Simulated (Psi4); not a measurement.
**MgF2 (SMILES [F][Mg][F]): MP4(SDQ)/aug-cc-pVDZ**

What is the energy change on altering one bond length of MgF2 at MP4(SDQ)/aug-cc-pVDZ? 

Program for the calculation: Psi4 1.11.

2 further runs of the same task are left out: 2 set aside as unsound or not needed.

### Step 1. The structure to begin with

MgF2 has 3 atoms, charge 0, and is taken as a singlet. As SMILES, `[F][Mg][F]`. The shape comes from GFN2-xTB, which is rough for such elements, and wasn't checked as a minimum.

Bond lengths: Mg1–F2 1.697 Å, Mg1–F3 1.698 Å. Angles: F2–Mg1–F3 177.8°.

### Step 2. The energy at MP4(SDQ)/aug-cc-pVDZ

Contents of f2mg.in:

```
memory 1.6 GB

molecule {
  0 1
  Mg    -0.018430    -0.010600    -0.000130
  F     -0.006380    -0.014050     1.697180
  F      0.024810     0.024640    -1.697050
  symmetry c1
}

set globals {
  basis aug-cc-pVDZ
  reference rhf
  scf_type pk
  freeze_core true
}

E, wfn = energy('mp4(sdq)', return_wfn=True)
print_variables()
```

Run with:

```console
$ psi4 -i f2mg.in -o f2mg.out -n 1
```

f2mg.out:

```text
[...]
  Running in c1 symmetry.
[...]
  Nuclear repulsion =   79.958779791369665
[...]
  Multiplicity = 1
[...]
  Nalpha       = 15
  Nbeta        = 15
[...]
    Number of basis functions: 73
[...]
   @RHF iter   1:  -398.50000160623063   -1.19339e+00   8.97588e-03 DIIS/ADIIS
[...]
   @RHF iter  10:  -398.65100431364129   -6.82121e-13   2.37197e-09 DIIS
[...]
    Orbital Energies [Eh]
    ---------------------
    Doubly Occupied:
       1A    -49.041081     2A    -26.220221     3A    -26.220173
       4A     -3.790369     5A     -2.313445     6A     -2.311802
       7A     -2.311801     8A     -1.489693     9A     -1.481642
      10A     -0.614516    11A     -0.592713    12A     -0.575175
      13A     -0.575171    14A     -0.573319    15A     -0.573314
[...]
  @RHF Final Energy:  -398.65100431364129
   => Energetics <=
    Nuclear Repulsion Energy =             79.9587797913696647
    One-Electron Energy =                -719.8507010258964556
    Two-Electron Energy =                 241.2409169208854678
    Total Energy =                       -398.6510043136412946
[...]
 Multipole Moments:
 ------------------------------------------------------------------------------------
     Multipole            Electronic (a.u.)      Nuclear  (a.u.)        Total (a.u.)
 ------------------------------------------------------------------------------------
 L = 1.  Multiply by 2.5417464519 to convert [e a0] to [Debye]
 Dipole X            :          0.0699948            0.0235582            0.0935530
 Dipole Y            :         -0.0003528           -0.0001441           -0.0004969
 Dipole Z            :          0.0000000           -0.0000000            0.0000000
 Magnitude           :                                                    0.0935543
[...]
      * MP2 total energy:                   -399.104425016433
[...]
      * MP3 total energy:                   -399.096920654768
[...]
```

Run time: 14 s. Hardware: 1 thread of Intel Xeon Platinum 8259CL at 2.50GHz (Skylake/Cascade Lake), shared host; peak memory 0.38 GiB.

### Step 3. The distorted shape

Contents of input.inp:

```
memory 1600 MB

molecule mol {
  0 1
  Mg    -0.027078    -0.017648     0.339250
  F     -0.015028    -0.021098     2.036560
  F      0.024810     0.024640    -1.697050
  symmetry c1
}

set basis aug-cc-pVDZ
set reference rhf
set scf_type pk
set freeze_core true

energy("mp4(sdq)")
```

Run with:

```console
$ psi4 -n 1 input.inp input.out
```

input.out:

```text
[...]
  Running in c1 symmetry.
[...]
  Nuclear repulsion =   73.200586127867950
[...]
  Multiplicity = 1
[...]
  Nalpha       = 15
  Nbeta        = 15
[...]
    Number of basis functions: 73
[...]
   @RHF iter   1:  -398.47083706105423   -1.24841e+00   8.95492e-03 DIIS/ADIIS
[...]
   @RHF iter  10:  -398.62802528420355   -2.98996e-11   9.18683e-09 DIIS
[...]
    Orbital Energies [Eh]
    ---------------------
    Doubly Occupied:
       1A    -49.100715     2A    -26.235422     3A    -26.195444
       4A     -3.836179     5A     -2.359010     6A     -2.359010
       7A     -2.355700     8A     -1.500584     9A     -1.435115
      10A     -0.619350    11A     -0.588714    12A     -0.588713
      13A     -0.545825    14A     -0.530213    15A     -0.530212
[...]
  @RHF Final Energy:  -398.62802528420355
   => Energetics <=
    Nuclear Repulsion Energy =             73.2005861278679504
    One-Electron Energy =                -706.0968068872241474
    Two-Electron Energy =                 234.2681954751526519
    Total Energy =                       -398.6280252842035452
[...]
 Multipole Moments:
 ------------------------------------------------------------------------------------
     Multipole            Electronic (a.u.)      Nuclear  (a.u.)        Total (a.u.)
 ------------------------------------------------------------------------------------
 L = 1.  Multiply by 2.5417464519 to convert [e a0] to [Debye]
 Dipole X            :          0.0839366            0.0276252            0.1115619
 Dipole Y            :          0.4503071            0.1252182            0.5755253
 Dipole Z            :         -0.0000000           -0.0000000           -0.0000000
 Magnitude           :                                                    0.5862383
[...]
      * MP2 total energy:                   -399.089884288229
[...]
      * MP3 total energy:                   -399.079120884429
[...]
```

Run time: 14 s. Hardware: 1 thread of Intel Xeon Platinum 8259CL at 2.50GHz (Skylake/Cascade Lake), shared host; peak memory 0.38 GiB.

### Step 4. Summary of results

Level: MP4(SDQ)/aug-cc-pVDZ, 7 core orbitals frozen.

```
                                                          quantity          value
                                         first shape: total energy  -399.10772 Eh
                  first shape: HOMO energy (Hartree–Fock orbitals)      -15.60 eV
                  first shape: LUMO energy (Hartree–Fock orbitals)        0.12 eV
                first shape: HOMO–LUMO gap (Hartree–Fock orbitals)       15.72 eV
          first shape: correlation energy (7 core orbitals frozen)     -456.7 mEh
                                     distorted shape: total energy  -399.09223 Eh
              distorted shape: HOMO energy (Hartree–Fock orbitals)      -14.43 eV
              distorted shape: LUMO energy (Hartree–Fock orbitals)       -0.17 eV
            distorted shape: HOMO–LUMO gap (Hartree–Fock orbitals)       14.26 eV
      distorted shape: correlation energy (7 core orbitals frozen)     -464.2 mEh
energy change with the Mg1–F3 bond stretched from 1.698 to 2.037 Å       0.422 eV
```

With the Mg1–F3 bond stretched from 1.698 to 2.037 Å the energy rises by 0.42 eV (9.7 kcal/mol). The first shape isn't relaxed at this level, so the change isn't measured from a minimum.
